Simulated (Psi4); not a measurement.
**AlH3 (SMILES [H][Al]([H])[H]): B3LYP/aug-cc-pVTZ**

Aim: the vertical singlet–triplet gap of AlH3 at B3LYP/aug-cc-pVTZ, from 2 runs. 

The calculation is run with Psi4 1.11.

2 further runs of the same task are left out: 1 that didn't finish, 1 set aside as unsound or not needed.

## (1) The system as given

AlH3: 4 atoms, total charge 0, spin state singlet. SMILES: `[H][Al]([H])[H]`. Geometry: a GFN2-xTB relaxation, a rough one for these elements and not checked as a minimum.

Bond lengths: Al1–H2 1.553 Å, Al1–H3 1.553 Å, Al1–H4 1.553 Å. Angles: H2–Al1–H3 120.0°, H2–Al1–H4 120.0°, H3–Al1–H4 120.0°.

## (2) The energy at B3LYP/aug-cc-pVTZ

calc.py reads:

```python
import psi4

psi4.set_memory(1600000000)
psi4.set_num_threads(1)
psi4.set_output_file('output.dat', False)

mol = psi4.geometry("""
0 1
Al    -0.00001890    -0.00003779     0.00003779
H      2.93408327    -0.05767444     0.02760890
H     -1.41693555     2.56972517    -0.03613156
H     -1.51712882    -2.51201294     0.00846597
units bohr
symmetry c1
no_reorient
no_com
""")

options = {'reference': 'rks', 'puream': True, 'e_convergence': 1e-09, 'd_convergence': 1e-08, 'scf_type': 'pk', 'dft_radial_points': 99, 'dft_spherical_points': 590}
psi4.set_options(options)

E, wfn = psi4.energy('b3lyp/aug-cc-pVTZ', molecule=mol, return_wfn=True)
psi4.oeprop(wfn, 'LOWDIN_CHARGES', 'QUADRUPOLE', 'MULLIKEN_CHARGES')
print('E =', round(E, 9))
```

Launch:

```
$ python calc.py
```

output.dat, shortened:

```text
[...]
  Running in c1 symmetry.
[...]
  Nuclear repulsion =   13.879459649751499
[...]
  Multiplicity = 1
[...]
  Nalpha       = 8
  Nbeta        = 8
[...]
    Number of basis functions: 119
[...]
   @RKS iter   1:  -244.19439919233341   -4.13199e-01   2.07865e-03 DIIS/ADIIS
[...]
   @RKS iter   7:  -244.23295743034612   -3.04965e-11   6.96689e-09 DIIS
[...]
    Orbital Energies [Eh]
    ---------------------
    Doubly Occupied:
       1A    -56.043759     2A     -4.131998     3A     -2.690525
       4A     -2.681391     5A     -2.681391     6A     -0.427428
       7A     -0.309997     8A     -0.309990
[...]
  @RKS Final Energy:  -244.23295743034612
   => Energetics <=
    Nuclear Repulsion Energy =             13.8794596497514995
    One-Electron Energy =                -366.2917183338830114
    Two-Electron Energy =                 124.1207417110765192
    DFT Exchange-Correlation Energy =     -15.9414404572910851
    Empirical Dispersion Energy =           0.0000000000000000
    VV10 Nonlocal Energy =                  0.0000000000000000
    Total Energy =                       -244.2329574303461186
[...]
 Multipole Moments:
 ------------------------------------------------------------------------------------
     Multipole            Electronic (a.u.)      Nuclear  (a.u.)        Total (a.u.)
 ------------------------------------------------------------------------------------
 L = 1.  Multiply by 2.5417464519 to convert [e a0] to [Debye]
 Dipole X            :          0.0001946           -0.0002268           -0.0000322
 Dipole Y            :          0.0003936           -0.0004535           -0.0000599
 Dipole Z            :         -0.0003796            0.0004346            0.0000550
 Magnitude           :                                                    0.0000874
 L = 2.  Multiply by 1.3450342976 to convert [e a0^2] to [Debye ang]
 Quadrupole XX       :        -26.4840906           12.9182308          -13.5658598
 Quadrupole XY       :         -0.0010007            0.0006907           -0.0003100
[...]
  Mulliken Charges: (a.u.)
   Center  Symbol    Alpha    Beta     Spin     Total
       1    AL     6.31894  6.31894  0.00000  0.36212
       2     H     0.56036  0.56036  0.00000 -0.12071
       3     H     0.56035  0.56035  0.00000 -0.12071
       4     H     0.56035  0.56035  0.00000 -0.12070
   Total alpha =  8.00000, Total beta =  8.00000, Total charge =  0.00000
  Lowdin Charges: (a.u.)
   Center  Symbol    Alpha    Beta     Spin     Total
       1    AL     6.02930  6.02930  0.00000  0.94139
       2     H     0.65689  0.65689  0.00000 -0.31377
[...]
```

On the terminal:

```text
E = -244.23295743
```

Run time: 19 s. Hardware: 1 thread of Intel Xeon Platinum 8259CL at 2.50GHz (Skylake/Cascade Lake), shared host; peak memory 0.9 GiB.

## (3) The triplet at the same level

calc.dat reads:

```
memory 1600 MB

molecule mol {
  0 3
  Al
  H 1 r2
  H 1 r3 2 a3
  H 1 r4 3 a4 2 d4

  r2 = 1.553028
  r3 = 1.552992
  a3 = 120.00052
  r4 = 1.552909
  a4 = 119.9983
  d4 = -179.99618
  units angstrom
  symmetry c1
}

set {
  basis aug-cc-pVTZ
  reference uks
  puream true
  e_convergence 1e-09
  d_convergence 1e-08
  scf_type pk
  dft_radial_points 99
  dft_spherical_points 590
  maxiter 200
}

e_tot = energy('b3lyp')
print_variables()
```

Launch:

```
$ psi4 calc.dat calc.out -n 1
```

calc.out, shortened:

```text
[...]
  Running in c1 symmetry.
[...]
  Nuclear repulsion =   13.879460098807780
[...]
  Multiplicity = 3
[...]
  Nalpha       = 9
  Nbeta        = 7
[...]
    Number of basis functions: 119
[...]
   @UKS iter   1:  -244.00614826851375   -2.24948e-01   2.11314e-03 DIIS/ADIIS
[...]
   @UKS iter  17:  -244.04887439084371   -4.56168e-11   6.31743e-09 DIIS
[...]
   @S^2 Observed:                2.005455365E+00
[...]
    Orbital Energies [Eh]
    ---------------------
    Alpha Occupied:
       1A    -56.056039     2A     -4.145512     3A     -2.701842
       4A     -2.700116     5A     -2.694797     6A     -0.504499
       7A     -0.396831     8A     -0.346955     9A     -0.145677
    Alpha Virtual:
      10A     -0.014953    11A     -0.007020    12A      0.001772
      13A      0.006616    14A      0.017325    15A      0.023848
      16A      0.026653    17A      0.039774    18A      0.046423
      19A      0.054466    20A      0.060084    21A      0.065558
      22A      0.115080    23A      0.125495    24A      0.129686
      25A      0.133009    26A      0.162684    27A      0.177950
[...]
  @UKS Final Energy:  -244.04887439084371
   => Energetics <=
    Nuclear Repulsion Energy =             13.8794600988077796
    One-Electron Energy =                -365.8221007442936070
    Two-Electron Energy =                 123.7591113254365922
    DFT Exchange-Correlation Energy =     -15.8653450707944739
    Empirical Dispersion Energy =           0.0000000000000000
    VV10 Nonlocal Energy =                  0.0000000000000000
    Total Energy =                       -244.0488743908436788
[...]
 Multipole Moments:
 ------------------------------------------------------------------------------------
     Multipole            Electronic (a.u.)      Nuclear  (a.u.)        Total (a.u.)
 ------------------------------------------------------------------------------------
 L = 1.  Multiply by 2.5417464519 to convert [e a0] to [Debye]
 Dipole X            :         -0.0000299            0.0000784            0.0000485
 Dipole Y            :          0.0004038            0.0000707            0.0004744
 Dipole Z            :          0.4446208            0.0000329            0.4446537
 Magnitude           :                                                    0.4446539
[...]
```

Run time: 48 s. Hardware: 1 thread of Intel Xeon Platinum 8259CL at 2.50GHz (Skylake/Cascade Lake), shared host; peak memory 0.9 GiB.

## (4) Summary of results

At B3LYP/aug-cc-pVTZ:

| quantity | value |
| --- | --- |
| singlet: total energy | -244.23296 Eh |
| singlet: dipole moment | 0.00 D |
| singlet: HOMO energy | -8.44 eV |
| singlet: LUMO energy | -1.99 eV |
| singlet: HOMO–LUMO gap | 6.45 eV |
| triplet: total energy | -244.04887 Eh |
| triplet: dipole moment | 1.13 D |
| triplet: HOMO energy (highest over α and β) | -3.96 eV |
| triplet: ⟨S²⟩ | 2.005 |
| vertical energy of the triplet above the singlet | 5.009 eV |

What this shows: At this shape the triplet lies 5.01 eV (483 kJ/mol) above the singlet. Mulliken charges (singlet) run from -0.12 on H2 to +0.36 on Al1; in a basis this large or diffuse they mean little.
